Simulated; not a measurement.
Input file:

```yaml
crystal:
  periodic: [false, false, false]
  atoms:
    - {symbol: Ge, position_ang: [-0.916833, 0.000000, 0.000000]}
    - {symbol: H, position_ang: [-1.428283, 1.446599, 0.000000]}
    - {symbol: H, position_ang: [-1.428283, -0.723300, 1.252792]}
    - {symbol: H, position_ang: [-1.428283, -0.723299, -1.252792]}
    - {symbol: H, position_ang: [0.805167, 0.000000, 0.000000]}
    - {symbol: Si, position_ang: [2.496167, 0.000000, 0.000000]}
basis:
  gaussian: {orbitals: 6-31G}
magnetization: {spin_polarized: false, initial_magnetization: 2}
correlation: {method: sc_nevpt2, electrons: valence, active_space: {window: {electrons: 2, orbitals: 10}}}
scf: {lower_state_search: off}
output: {forces: true}
```

```sh
$ dft run in.yaml --threads 1 --pin off --events-out ev --progress --plain --max-ram 2393MiB
```

Log:

```
these checks for a lower state are left out or cut short: stability, starts, cluster_reference, orbital_swaps, neighbouring_geometries, increment
518 factors; integrals over basis functions are off by at most 4.2e-4 eV
mean field evaluation 1: about -64384.7029 eV, gradient 1.1e1 eV
mean field evaluation 2: about -64384.7053 eV, gradient 1.1e1 eV
mean field evaluation 4: about -64385.5174 eV, gradient 1.8e0 eV
mean field evaluation 8: about -64385.5271 eV, gradient 3.3e-4 eV
mean field -64385.52707921 eV, -2366.1244780832 hartree, gradient 2.9e-6 eV, S^2 2.000000; 0 other end points of the search recorded, 0 dependent functions left out
reference -64385.52707921 eV, -2366.1244780832 hartree; 26, 24 occupied and 24, 26 virtual orbitals, 518 factors
state -64385.56527360 eV, -2366.1258817012 hartree
state -64385.56527360 eV, -2366.1258817012 hartree; corrected -64392.03763582 eV, -2366.3637366257 hartree
WARN: 6 active orbitals are nearly empty or full. The corrections depend on them more than the energy does, and are more stable in an active space without them
the calculation of the forces begins
Error: an active orbital is full or empty, and SC-NEVPT2 has no forces then: leave it out of the active space
```

The run gave no result to rely on (stopped by an error).

Ran on 1 thread of AMD EPYC 9R05, shared host: 2.2 s wall, 0.15 GiB peak host memory.
